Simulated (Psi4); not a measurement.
# One shape, several levels: AlBH6 (H2Al(BH4))

Wanted: a comparison of 4 runs (PBE0/def2-SVP, SVWN5/6-311+G**, wB97X/pcseg-2, OMP2/3-21G) of AlBH6 (H2Al(BH4)). 

The results are computed with Psi4 1.11.

## Step 1: Starting point

AlBH6 has 8 atoms, charge 0, and is taken as a singlet. The shape comes from GFN2-xTB, which is rough for such elements, and wasn't checked as a minimum.

Bond lengths: Al1–B3 2.216 Å, H2–B3 1.302 Å, B3–H4 1.300 Å, Al1–H5 1.552 Å, Al1–H6 1.552 Å, B3–H7 1.178 Å, B3–H8 1.177 Å. Some angles: Al1–B3–H2 52.2°, Al1–B3–H4 52.4°, Al1–B3–H7 119.0°, Al1–B3–H8 121.0°, B3–Al1–H5 123.7°, B3–Al1–H6 122.9°, H2–B3–H4 104.6°, H2–B3–H7 107.7°, H2–B3–H8 107.8°, H4–B3–H7 107.8°.

## Step 2: Energy and gradient at PBE0/def2-SVP (run 1)

The input, albh6.xyz:

```xyz
8
AlBH6
Al    -0.872330    -0.514150    -0.478720
H      0.096830     0.945450    -0.494590
B      0.854410     0.502140     0.466870
H      0.387400    -0.681460     0.733140
H     -0.754240    -1.432160    -1.724810
H     -2.325190    -0.376490     0.049730
H      0.669960     1.182470     1.410950
H      1.943150     0.374200     0.037420
```

The input, job.py:

```python
import psi4

psi4.set_memory(1600000000)
psi4.set_num_threads(1)
psi4.core.set_output_file('output.dat', False)

with open('albh6.xyz') as f:
    atoms = ''.join(f.readlines()[2:])
mol = psi4.geometry('0 1\n' + atoms + 'symmetry c1\nno_reorient\nno_com')

psi4.set_options({
    'puream': True,
    'e_convergence': 1e-09,
    'd_convergence': 1e-08,
    'scf_type': 'pk',
    'dft_radial_points': 99,
    'dft_spherical_points': 590,
})

E, wfn = psi4.gradient("pbe0/def2-SVP", return_wfn=True)
psi4.oeprop(wfn, "MAYER_INDICES", "WIBERG_LOWDIN_INDICES", "LOWDIN_CHARGES", title="PBE0")
print('gradient / Eh bohr^-1')
print(E.np.round(6))
print(f'energy = {wfn.energy():.10f} Eh')
```

Run with:

```console
python job.py
```

output.dat:

```text
[...]
  Running in c1 symmetry.
[...]
  Nuclear repulsion =   50.055727267243114
[...]
  Multiplicity = 1
[...]
  Nalpha       = 12
  Nbeta        = 12
[...]
    Number of basis functions: 62
[...]
   @RKS iter   1:  -270.48970343466885   -4.12478e-01   6.10256e-03 ADIIS/DIIS
[...]
   @RKS iter   9:  -270.59920287024795   -6.25278e-13   2.08750e-09 DIIS
[...]
  @RKS Final Energy:  -270.59920287024795
   => Energetics <=
    Nuclear Repulsion Energy =             50.0557272672431139
    One-Electron Energy =                -472.2976532435971535
    Two-Electron Energy =                 170.3754317702279195
    DFT Exchange-Correlation Energy =     -18.7327086641218585
    Empirical Dispersion Energy =           0.0000000000000000
    VV10 Nonlocal Energy =                  0.0000000000000000
    Total Energy =                       -270.5992028702479502
[...]
  -Total Gradient:
     Atom            X                  Y                   Z
    ------   -----------------  -----------------  -----------------
       1       -0.002507939849    -0.001289234667    -0.001512008653
       2       -0.002264580567    -0.003449173888     0.000125437827
       3        0.019219063070     0.010757763134     0.010263027474
       4       -0.002604195014     0.000785385709    -0.002637712849
       5       -0.008806448667     0.003891614437     0.007249084039
       6        0.005581237835    -0.005761865812    -0.008961405742
       7        0.003942315855    -0.007765148622    -0.011225120902
       8       -0.012560316945     0.002830295690     0.006698463929
[...]
```

The script printed:

```text
gradient / Eh bohr^-1
[[-0.002508 -0.001289 -0.001512]
 [-0.002265 -0.003449  0.000125]
 [ 0.019219  0.010758  0.010263]
 [-0.002604  0.000785 -0.002638]
 [-0.008806  0.003892  0.007249]
 [ 0.005581 -0.005762 -0.008961]
 [ 0.003942 -0.007765 -0.011225]
 [-0.01256   0.00283   0.006698]]
energy = -270.5992028702 Eh
```

It took 9.6 s on 1 thread of Intel Xeon 6975P-C (Granite Rapids), shared host; peak memory 0.98 GiB.

## Step 3: A single-point energy at SVWN5/6-311+G(d,p) (run 2)

The input, job.inp:

```
memory 1.6 GB

molecule geom {
  0 1
  Al    -0.872330    -0.514150    -0.478720
  H      0.096830     0.945450    -0.494590
  B      0.854410     0.502140     0.466870
  H      0.387400    -0.681460     0.733140
  H     -0.754240    -1.432160    -1.724810
  H     -2.325190    -0.376490     0.049730
  H      0.669960     1.182470     1.410950
  H      1.943150     0.374200     0.037420
  symmetry c1
}

set globals {
  basis 6-311+G**
  reference rks
  puream true
  e_convergence 1e-09
  d_convergence 1e-08
  scf_type pk
  dft_radial_points 99
  dft_spherical_points 590
}

energy_value, wavefunction = energy('scf', dft_functional={"name": "SVWN5", "x_functionals": {"LDA_X": {}}, "c_functionals": {"LDA_C_VWN": {}}}, return_wfn=True)
oeprop(wavefunction, 'DIPOLE', 'MULLIKEN_CHARGES', 'QUADRUPOLE', title='SCF')
print_variables()
```

Run with:

```console
psi4 -i job.inp -o job.out -n 1
```

job.out:

```text
[...]
  Running in c1 symmetry.
[...]
  Nuclear repulsion =   50.055727267243114
[...]
  Multiplicity = 1
[...]
  Nalpha       = 12
  Nbeta        = 12
[...]
    Number of basis functions: 88
[...]
   @RKS iter   1:  -269.15931471324166   -2.27943e-01   7.72046e-03 DIIS/ADIIS
[...]
   @RKS iter  10:  -269.46290358474226   -1.35856e-11   6.22157e-09 DIIS
[...]
  @RKS Final Energy:  -269.46290358474226
   => Energetics <=
    Nuclear Repulsion Energy =             50.0557272672431139
    One-Electron Energy =                -472.5066964540921504
    Two-Electron Energy =                 176.4301552686525270
    DFT Exchange-Correlation Energy =     -23.4420896665457654
    Empirical Dispersion Energy =           0.0000000000000000
    VV10 Nonlocal Energy =                  0.0000000000000000
    Total Energy =                       -269.4629035847422642
[...]
 Multipole Moments:
 ------------------------------------------------------------------------------------
     Multipole            Electronic (a.u.)      Nuclear  (a.u.)        Total (a.u.)
 ------------------------------------------------------------------------------------
 L = 1.  Multiply by 2.5417464519 to convert [e a0] to [Debye]
 Dipole X            :         -1.4069265            1.2107080           -0.1962185
 Dipole Y            :         -0.8366313            0.7175640           -0.1190673
 Dipole Z            :         -0.7842626            0.6699384           -0.1143242
 Magnitude           :                                                    0.2564152
 L = 2.  Multiply by 1.3450342976 to convert [e a0^2] to [Debye ang]
 Quadrupole XX       :        -98.1328990           78.0207979          -20.1121011
 Quadrupole XY       :        -36.7012191           35.9462678           -0.7549513
[...]
```

Run time: 7.5 s. Hardware: 1 thread of Intel Xeon 6975P-C (Granite Rapids), shared host; peak memory 0.59 GiB.

Run 3 isn't shown in full; the table further down has it.

## Step 4: Energy and one-electron properties at OMP2/3-21G (density fitting, density fitting for correlation) (run 4)

The input, calc.dat:

```
memory 1600 MB

molecule m {
  0 1
  Al
  H 1 1.752129
  B 2 1.301867 1 91.80637
  H 3 1.299964 2 104.61102 1 1.12275
  H 1 1.552233 2 116.31593 3 -111.83579
  H 1 1.552099 5 113.39018 2 139.21892
  H 3 1.178201 4 107.78073 1 113.30898
  H 3 1.177349 7 119.98654 4 -123.95007
  units angstrom
}

set {
  basis       3-21G
  scf_type    df
  freeze_core true
  mp2_type    df
}

E, wfn = energy('omp2', return_wfn=True)
oeprop(wfn, 'MULTIPOLE(3)', 'DIPOLE', title='OMP2')
```

Run with:

```console
psi4 -i calc.dat -o calc.out -n 1
```

calc.out:

```text
[...]
  Running in c1 symmetry.
[...]
  Nuclear repulsion =   50.055722376621347
[...]
  Multiplicity = 1
[...]
  Nalpha       = 12
  Nbeta        = 12
[...]
    Number of basis functions: 34
[...]
   @DF-RHF iter   1:  -268.52723360416445   -7.34305e-01   4.46992e-03 ADIIS/DIIS
[...]
   @DF-RHF iter   9:  -268.54963336178247   -4.43379e-12   5.60863e-09 DIIS
[...]
  @DF-RHF Final Energy:  -268.54963336178247
   => Energetics <=
    Nuclear Repulsion Energy =             50.0557223766213468
    One-Electron Energy =                -470.1974198666121652
    Two-Electron Energy =                 151.5920641282083636
    Total Energy =                       -268.5496333617824121
[...]
	Warning: cc_lambda option is changed to TRUE
	For this residual convergence, default PCG convergence is:     1.00e-07
[...]
	DF-MP2 Total Energy (a.u.)         :  -268.66327140053340
[...]
	DF-MP2 Total Energy (a.u.)         :  -268.66429949271009
[...]
	DF-OMP2 Total Energy (a.u.)        :  -268.66429949270690
[...]
 Multipole Moments:
 ------------------------------------------------------------------------------------
     Multipole            Electronic (a.u.)      Nuclear  (a.u.)        Total (a.u.)
 ------------------------------------------------------------------------------------
 L = 1.  Multiply by 2.5417464519 to convert [e a0] to [Debye]
 Dipole X            :          0.0116969           -0.0067364            0.0049605
 Dipole Y            :          1.1140150           -0.9156492            0.1983658
 Dipole Z            :         -1.5325192            1.2613772           -0.2711420
 Magnitude           :                                                    0.3359935
[...]
```

Wall time 2.6 s (1 thread of Intel Xeon 6975P-C (Granite Rapids), shared host); peak memory 0.2 GiB.

## Step 5: All runs side by side

| run | level | task | integrals | integral approximation | energy (Eh) | dipole moment (D) | HOMO energy (eV) | LUMO energy (eV) | wall time |
| --- | --- | --- | --- | --- | --- | --- | --- | --- | --- |
| 1 | PBE0/def2-SVP | gradient | pk | none | -270.599203 | 0.59 | -8.66 | -1.30 | 9.6 s |
| 2 | SVWN5/6-311+G** | energy | pk | none | -269.462904 | 0.65 | -7.40 | -2.40 | 7.5 s |
| 3 | wB97X/pcseg-2 | gradient | pk | none | -270.871715 | 0.64 | -11.15 | 0.57 | 62 s |
| 4 | OMP2/3-21G (density fitting, density fitting for correlation) | properties | df | program's default | -268.664299 | 0.85 | -11.89 | 1.54 | 2.6 s |

## Step 6: Results

| quantity | value |
| --- | --- |
| run 4: total energy | -268.66430 Eh |
| run 4: dipole moment (correlated density) | 0.85 D |
| run 4: HOMO energy (Hartree–Fock orbitals) | -11.89 eV |
| run 4: LUMO energy (Hartree–Fock orbitals) | 1.54 eV |
| run 4: HOMO–LUMO gap (Hartree–Fock orbitals) | 13.42 eV |
| run 4: correlation energy (6 core orbitals frozen) | -114.7 mEh |

**Reading.** The dipole moment runs from 0.59 D (PBE0/def2-SVP) to 0.85 D (OMP2/3-21G). The two ends differ in method and basis. Totals of different functionals can't be ranked against each other. All runs together took 82 s, the longest 62 s.
